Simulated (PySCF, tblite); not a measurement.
# C₂H₂F₃NO: bond homolysis, part 3 of 3

tblite 0.8.0 and PySCF 2.14.0. Atoms count from 0.

### 25 Single point (C₂F₃O radical): M06-2X/def2-TZVP

Geometry: PBE0-D3(BJ)/def2-SVP.

Job settings and geometry (Å):

```
{"job": {"kind": "sp", "xc": "M06-2X", "basis": "def2-TZVP", "grid": 3}, "charge": 0, "multiplicity": 2}
C     -0.901248    -0.845760    -0.053234
O     -1.618357    -1.419176     0.672138
C     -0.614961     0.675552    -0.031859
F      0.680048     0.857944     0.172986
F     -1.292065     1.303927     0.917983
F     -0.951415     1.182106    -1.207345
```

The program printed:

```text
coarse grid: 31440 points
cycle   1  E = -450.6941343335  dE =  1.265e+00  |g| = 7.936e-01  |ddm| = 1.646e+00
cycle   2  E = -450.3590242860  dE =  3.351e-01  |g| = 1.309e+00  |ddm| = 9.336e-01
cycle   3  E = -450.9231674278  dE = -5.641e-01  |g| = 1.644e-01  |ddm| = 5.643e-01
cycle   4  E = -450.9316438293  dE = -8.476e-03  |g| = 5.944e-02  |ddm| = 9.277e-02
cycle   5  E = -450.9328317216  dE = -1.188e-03  |g| = 1.100e-02  |ddm| = 3.213e-02
cycle   6  E = -450.9328845181  dE = -5.280e-05  |g| = 3.831e-03  |ddm| = 1.035e-02
cycle   7  E = -450.9328941317  dE = -9.614e-06  |g| = 9.619e-04  |ddm| = 6.090e-03
final grid: 85104 points
cycle   8  E = -450.9335015051  dE = -7.991e-06  |g| = 1.829e-03  |ddm| = 7.305e-03
cycle   9  E = -450.9335019770  dE = -4.719e-07  |g| = 1.770e-03  |ddm| = 2.122e-03
cycle  10  E = -450.9335029739  dE = -9.969e-07  |g| = 5.815e-04  |ddm| = 9.348e-04
cycle  11  E = -450.9335031355  dE = -1.616e-07  |g| = 2.147e-04  |ddm| = 3.748e-04
cycle  12  E = -450.9335032178  dE = -8.227e-08  |g| = 8.945e-05  |ddm| = 4.727e-04
cycle  13  E = -450.9335032368  dE = -1.902e-08  |g| = 5.709e-05  |ddm| = 1.967e-04
cycle  14  E = -450.9335032426  dE = -5.781e-09  |g| = 2.596e-05  |ddm| = 9.833e-05
converged SCF energy = -450.9335032426
```

Run time: 18 s. Hardware: 1 thread of Intel Xeon 6975P-C, shared host; peak memory 0.75 GiB.

### 26 Geometry optimisation with GFN2-xTB

This step treats C₂HF₃NO radical, labelled `[NH]C(=O)C(F)(F)F` (the label fixes atoms and charge, not where charge and spin sit).

Job settings and geometry (Å):

```
{"job": {"kind": "relax", "xc": "GFN2-xTB", "basis": "xTB"}, "charge": 0, "multiplicity": 2}
N      1.339500    -0.388300    -0.082700
C      0.345300     0.468100     0.314100
O      0.531900     1.458600     0.984000
C     -1.068400     0.070600    -0.130900
F     -1.091400    -1.166800    -0.664000
F     -1.531400     0.923200    -1.013400
F     -1.889000     0.048500     0.913700
H      1.125100    -1.215100    -0.589100
```

The program printed:

```text
step      E/eV     max force
  0    -704.01156    5.189
  1    -704.35593    2.338
  2    -704.43647    1.176
  3    -704.46272    0.767
  4    -704.47984    0.325
  5    -704.48384    0.185
  6    -704.48583    0.210
  7    -704.48940    0.246
  8    -704.49139    0.149
  9    -704.49219    0.067
 10    -704.49247    0.073
 11    -704.49279    0.091
 12    -704.49308    0.071
 13    -704.49323    0.033
 14    -704.49329    0.021
 15    -704.49334    0.026
 16    -704.49340    0.031
 17    -704.49344    0.021
 18    -704.49346    0.012
 19    -704.49347    0.009
```

Relaxation path:

| step | energy from step 0 (eV) | largest force (eV/Å) |
| --- | --- | --- |
| 0 | 0.0000 | 5.1892 |
| 1 | -0.3444 | 2.3376 |
| 2 | -0.4249 | 1.1763 |
| 3 | -0.4512 | 0.7669 |
| 4 | -0.4683 | 0.3245 |
| 5 | -0.4723 | 0.1849 |
| 6 | -0.4743 | 0.2097 |
| 7 | -0.4778 | 0.2461 |
| 8 | -0.4798 | 0.1493 |
| 9 | -0.4806 | 0.0673 |
| 10 | -0.4809 | 0.0727 |
| 11 | -0.4812 | 0.0906 |
| 12 | -0.4815 | 0.0708 |
| 13 | -0.4817 | 0.0335 |
| 14 | -0.4817 | 0.0211 |
| 15 | -0.4818 | 0.0258 |
| 16 | -0.4818 | 0.0308 |
| 17 | -0.4819 | 0.0205 |
| 18 | -0.4819 | 0.0119 |
| 19 | -0.4819 | 0.0094 |

Close pairs (by a distance rule), those that changed most:

```
 bond  before (Å)  after (Å)  change (Å)
C1–C3       1.534      1.708      +0.174
N0–C1       1.371      1.252      -0.119
C3–F4       1.348      1.327      -0.021
C1–O2       1.210      1.197      -0.014
C3–F6       1.329      1.315      -0.013
N0–H7       0.993      1.004      +0.011
C3–F5       1.312      1.318      +0.006
```

The next job starts from the end point, and lists it.

### 27 Vibrational analysis with GFN2-xTB

Job settings and geometry (Å):

```
{"job": {"kind": "ir", "xc": "GFN2-xTB", "basis": "xTB"}, "charge": 0, "multiplicity": 2}
N      1.320760    -0.377990    -0.074944
C      0.488706     0.458304     0.343878
O      0.443164     1.480459     0.964249
C     -1.096001     0.033987    -0.132642
F     -1.159905    -1.170160    -0.685439
F     -1.496789     0.928803    -1.012902
F     -1.868342     0.056160     0.931611
H      1.129990    -1.210834    -0.602156
```

The program printed:

```text
mode    cm-1     km/mol
  1       7.1      2.59
  2     216.1     15.08
  3     222.3      4.81
  4     295.2      0.84
  5     337.5      4.41
  6     452.8    114.93
  7     479.4     33.04
  8     488.3      7.17
  9     551.5     11.22
 10     621.5     70.44
 11     648.5      0.06
 12     968.3    202.49
 13    1010.9    256.96
 14    1141.7    265.17
 15    1169.4    334.38
 16    1283.7     44.76
 17    1938.4    314.35
 18    3499.3     35.91
ZPE 91.706  H(298)-E 112.461  G(298)-E 7.017 kJ/mol  S 353.66 J/(mol K)
```

Which atoms move in the most intense modes:

```
cm⁻¹  km/mol                               atoms
 453   114.9  F4 24 %, H7 24 %, F6 16 %, F5 13 %
 622    70.4  C3 25 %, F4 17 %, F5 15 %, F6 15 %
 968   202.5                    H7 81 %, N0 14 %
1011   257.0  C3 44 %, F4 19 %, F5 16 %, F6 15 %
1142   265.2                    C3 73 %, F4 14 %
1169   334.4           C3 71 %, F6 17 %, F5 11 %
1284    44.8           N0 42 %, O2 39 %, C1 12 %
1938   314.4           C1 68 %, O2 18 %, N0 13 %
```

### 28 Relaxing the molecule at PBE0-D3(BJ)/def2-SVP

This step treats C₂HF₃NO radical, labelled `[NH]C(=O)C(F)(F)F` (the label fixes atoms and charge, not where charge and spin sit).

The job, as its differences from that of step 27:

```diff
@@ -1,2 +1,2 @@
-{"job": {"kind": "ir", "xc": "GFN2-xTB", "basis": "xTB"}, "charge": 0, "multiplicity": 2}
+{"job": {"xc": "PBE0", "basis": "def2-SVP", "d3": "d3bj", "grid": 1, "kind": "geom"}, "charge": 0, "multiplicity": 2}
 N      1.320760    -0.377990    -0.074944
```

The program printed:

```text
step   0  E = -505.34386206  max force = 0.025697
step   1  E = -505.34608450  max force = 0.011267
step   2  E = -505.34672241  max force = 0.009455
step   3  E = -505.34821797  max force = 0.039830
step   4  E = -505.35042025  max force = 0.046792
step   5  E = -505.35308230  max force = 0.033007
step   6  E = -505.35808513  max force = 0.011593
step   7  E = -505.35880677  max force = 0.005152
step   8  E = -505.35893827  max force = 0.002932
step   9  E = -505.35900282  max force = 0.001159
step  10  E = -505.35905892  max force = 0.002194
step  11  E = -505.35907726  max force = 0.001695
step  12  E = -505.35909200  max force = 0.000510
step  13  E = -505.35909991  max force = 0.000777
step  14  E = -505.35914451  max force = 0.002559
step  15  E = -505.35968346  max force = 0.012393
step  16  E = -505.35995735  max force = 0.004060
step  17  E = -505.36008101  max force = 0.002006
step  18  E = -505.36021053  max force = 0.007325
step  19  E = -505.36093337  max force = 0.027906
step  20  E = -505.33320233  max force = 0.096947
step  21  E = -505.36037500  max force = 0.046703
step  22  E = -505.36248861  max force = 0.023204
step  23  E = -505.36328340  max force = 0.008395
step  24  E = -505.36353267  max force = 0.002133
step  25  E = -505.36355450  max force = 0.000954
step  26  E = -505.36356349  max force = 0.000409
step  27  E = -505.36357216  max force = 0.005573
step  28  E = -505.36359744  max force = 0.004974
step  29  E = -505.36364268  max force = 0.000988
step  30  E = -505.36364831  max force = 0.000346
optimisation converged
```

It took 2.6 min on 1 thread of Intel Xeon 6975P-C, shared host.

Along the way: (the energy doesn't fall at every step)

```
step  energy from step 0 (eV)  largest force component (eV/Å)
   0                   0.0000                          1.3214
   1                  -0.0605                          0.5794
   2                  -0.0778                          0.4862
   3                  -0.1185                          2.0481
   4                  -0.1785                          2.4061
   5                  -0.2509                          1.6973
   6                  -0.3870                          0.5961
   7                  -0.4067                          0.2649
   8                  -0.4102                          0.1508
   9                  -0.4120                          0.0596
  10                  -0.4135                          0.1128
  11                  -0.4140                          0.0872
  12                  -0.4144                          0.0262
  13                  -0.4146                          0.0400
  14                  -0.4159                          0.1316
  15                  -0.4305                          0.6373
  16                  -0.4380                          0.2088
  17                  -0.4413                          0.1032
  18                  -0.4449                          0.3767
  19                  -0.4645                          1.4350
  20                   0.2901                          4.9852
  21                  -0.4493                          2.4016
  22                  -0.5069                          1.1932
  23                  -0.5285                          0.4317
  24                  -0.5353                          0.1097
  25                  -0.5359                          0.0491
  26                  -0.5361                          0.0210
  27                  -0.5363                          0.2866
  28                  -0.5370                          0.2558
  29                  -0.5383                          0.0508
  30                  -0.5384                          0.0178
```

Distances of close pairs at the start and the end, largest changes first:

| bond | before (Å) | after (Å) | change (Å) |
| --- | --- | --- | --- |
| C1–C3 | 1.708 | 1.537 | -0.171 |
| N0–C1 | 1.252 | 1.355 | +0.103 |
| N0–H7 | 1.004 | 1.029 | +0.025 |
| C1–O2 | 1.197 | 1.220 | +0.023 |
| C3–F6 | 1.315 | 1.329 | +0.014 |
| C3–F5 | 1.318 | 1.323 | +0.005 |
| C3–F4 | 1.327 | 1.330 | +0.004 |

The next job starts from the end point, and lists it.

| at the end point | value |
| --- | --- |
| point group (found at 0.08 Å tolerance) | C1 |
| rotational constants (GHz, main isotopes) | 3.948, 2.521, 2.107 |
| dipole moment (D) | 1.89 |
| ⟨S²⟩ | 0.775 |

### 29 Single point (C₂HF₃NO radical): M06-2X/def2-TZVP

Geometry: PBE0-D3(BJ)/def2-SVP.

Job settings and geometry (Å):

```
{"job": {"kind": "sp", "xc": "M06-2X", "basis": "def2-TZVP", "grid": 3}, "charge": 0, "multiplicity": 2}
N      0.902431    -1.017870    -0.107561
C      0.296052     0.191141    -0.185881
O      0.906679     1.229839    -0.375047
C     -1.197042     0.198934     0.178966
F     -1.813035    -0.820970    -0.412262
F     -1.761987     1.327851    -0.216758
F     -1.351774     0.079961     1.493274
H      1.779023    -0.991235    -0.645537
```

The program printed:

```text
coarse grid: 39032 points
cycle   1  E = -506.0084203641  dE =  1.469e+00  |g| = 8.418e-01  |ddm| = 1.764e+00
cycle   2  E = -505.5956738630  dE =  4.127e-01  |g| = 1.403e+00  |ddm| = 1.129e+00
cycle   3  E = -506.2692837643  dE = -6.736e-01  |g| = 1.866e-01  |ddm| = 7.399e-01
cycle   4  E = -506.2809760350  dE = -1.169e-02  |g| = 8.024e-02  |ddm| = 1.353e-01
cycle   5  E = -506.2835803064  dE = -2.604e-03  |g| = 1.623e-02  |ddm| = 4.984e-02
cycle   6  E = -506.2838320795  dE = -2.518e-04  |g| = 7.814e-03  |ddm| = 1.793e-02
cycle   7  E = -506.2839373213  dE = -1.052e-04  |g| = 3.412e-03  |ddm| = 1.351e-02
cycle   8  E = -506.2839701400  dE = -3.282e-05  |g| = 2.106e-03  |ddm| = 7.336e-03
cycle   9  E = -506.2839840993  dE = -1.396e-05  |g| = 1.426e-03  |ddm| = 4.803e-03
cycle  10  E = -506.2839921112  dE = -8.012e-06  |g| = 8.967e-04  |ddm| = 4.058e-03
final grid: 108816 points
cycle  11  E = -506.2848813540  dE = -1.189e-05  |g| = 1.698e-03  |ddm| = 1.011e-02
cycle  12  E = -506.2848833275  dE = -1.974e-06  |g| = 1.775e-03  |ddm| = 2.197e-03
cycle  13  E = -506.2848848162  dE = -1.489e-06  |g| = 6.264e-04  |ddm| = 1.138e-03
cycle  14  E = -506.2848858268  dE = -1.011e-06  |g| = 5.577e-04  |ddm| = 9.910e-04
cycle  15  E = -506.2848873033  dE = -1.476e-06  |g| = 3.419e-04  |ddm| = 1.803e-03
cycle  16  E = -506.2848884560  dE = -1.153e-06  |g| = 2.245e-04  |ddm| = 2.174e-03
cycle  17  E = -506.2848889373  dE = -4.813e-07  |g| = 1.188e-04  |ddm| = 1.687e-03
cycle  18  E = -506.2848890622  dE = -1.249e-07  |g| = 8.797e-05  |ddm| = 6.920e-04
cycle  19  E = -506.2848891369  dE = -7.470e-08  |g| = 5.653e-05  |ddm| = 6.081e-04
cycle  20  E = -506.2848891658  dE = -2.895e-08  |g| = 2.599e-05  |ddm| = 4.449e-04
cycle  21  E = -506.2848891710  dE = -5.151e-09  |g| = 1.235e-05  |ddm| = 2.243e-04
converged SCF energy = -506.2848891710
```

Run time: 41 s. Hardware: 1 thread of Intel Xeon 6975P-C, shared host; peak memory 0.9 GiB.

### 30 Bond homolysis: M06-2X/def2-TZVP

This step combines the energies above: geometries from PBE0-D3(BJ)/def2-SVP, zero-point and thermal terms from GFN2-xTB.

Job settings and geometry (Å):

```
{"job": {"kind": "bd", "cap": 6, "geom": {"xc": "PBE0", "basis": "def2-SVP", "d3": "d3bj", "grid": 1}, "level": {"xc": "M06-2X", "basis": "def2-TZVP", "grid": 3}}, "charge": 0, "multiplicity": 1}
N      1.323243    -0.382205    -0.077412
C      0.356051     0.459442     0.337090
O      0.514404     1.466164     0.980788
C     -1.065872     0.055946    -0.110311
F     -1.088154    -1.162911    -0.675301
F     -1.520433     0.924922    -1.004573
F     -1.889465     0.042690     0.924659
H      2.280514    -0.167171     0.170341
H      1.113695    -1.224143    -0.594155
```

Output (the driver's rows laid out field by field):

```text
homolysis bond by bond, M06-2X/def2-TZVP // PBE0-D3(BJ)/def2-SVP

row 1
  atoms                   3 4
  elements                C F
  length                  1.3436
  fragments               formula C2H2F2NO, charge 0, multiplicity 2, smiles NC(=O)[C](F)F, kept yes, pieces 1, point_group C1, largest_spin C 0.764; formula F, charge 0, multiplicity 2, smiles [F], kept yes, pieces 1
  electronic              513.18
  zero_kelvin             500.0
  enthalpy                505.76
  free_energy             458.19

row 2
  atoms                   1 3
  elements                C C
  length                  1.5443
  fragments               formula CH2NO, charge 0, multiplicity 2, smiles N[C]=O, kept yes, pieces 1, point_group Cs, largest_spin C 0.615; formula CF3, charge 0, multiplicity 2, smiles F[C](F)F, kept yes, pieces 1, point_group C3v, largest_spin C 0.805
  electronic              379.41
  zero_kelvin             364.93
  enthalpy                368.11
  free_energy             314.31

row 3
  atoms                   0 1
  elements                N C
  length                  1.3475
  fragments               formula H2N, charge 0, multiplicity 2, smiles [NH2], kept yes, pieces 1, point_group C2v, largest_spin N 1.066; formula C2F3O, charge 0, multiplicity 2, smiles O=[C]C(F)(F)F, kept yes, pieces 1, point_group Cs, largest_spin C 0.587
  electronic              469.51
  zero_kelvin             442.94
  enthalpy                449.76
  free_energy             396.91

row 4
  atoms                   0 7
  elements                N H
  length                  1.0119
  fragments               formula C2HF3NO, charge 0, multiplicity 2, smiles [NH]C(=O)C(F)(F)F, kept yes, pieces 1, point_group C1, largest_spin N 0.853; formula H, charge 0, multiplicity 2, smiles [H], kept yes, pieces 1
  electronic              520.4
  zero_kelvin             486.62
  enthalpy                492.72
  free_energy             455.87
```

It took 7 min on 1 thread of Intel Xeon 6975P-C, shared host.

Some single points behind these values are not shown above.

Dissociation energies (kJ/mol, gas phase, 298 K for the thermal columns):

| bond | fragments | electronic | enthalpy | free energy |
| --- | --- | --- | --- | --- |
| C3–F4 | NC(=O)[C](F)F + [F] | 513.2 | 505.8 | 458.2 |
| C1–C3 | N[C]=O + F[C](F)F | 379.4 | 368.1 | 314.3 |
| N0–C1 | [NH2] + O=[C]C(F)(F)F | 469.5 | 449.8 | 396.9 |
| N0–H7 | [NH]C(=O)C(F)(F)F + [H] | 520.4 | 492.7 | 455.9 |

### 31 What came out

This closing draws on all 3 parts.

| quantity | value |
| --- | --- |
| strongest single infrared mode (GFN2-xTB) | 1832 cm⁻¹, 554 km/mol |
| zero-point energy (GFN2-xTB) | 30.0 kcal/mol |
| point group | C1 |
| rotational constants (main isotopes) | 3.81, 2.52, 2.06 GHz |
| bond enthalpy (ΔH), C3–F4 (M06-2X/def2-TZVP) | 505.8 kJ/mol |
| bond enthalpy (ΔH), C1–C3 (M06-2X/def2-TZVP) | 368.1 kJ/mol |
| bond enthalpy (ΔH), N0–C1 (M06-2X/def2-TZVP) | 449.8 kJ/mol |
| bond enthalpy (ΔH), N0–H7 (M06-2X/def2-TZVP) | 492.7 kJ/mol |

What this shows: All 21 modes are real, so the xTB geometry is a minimum. The strongest single mode, at 1832 cm⁻¹, moves mainly C1 and O2. GFN2-xTB is a fitted tight-binding method: band positions and strengths are rough. Its intensities can rank the bands wrongly. The optimisation took 23 steps and gained 0.055 eV; among the close pairs (by a distance rule), C3–F6 changed most, from 1.344 to 1.323 Å (PBE0/def2-SVP). At M06-2X/def2-TZVP the bond enthalpy (ΔH) runs from 368.1 kJ/mol (C1–C3) to 505.8 kJ/mol (C3–F4).
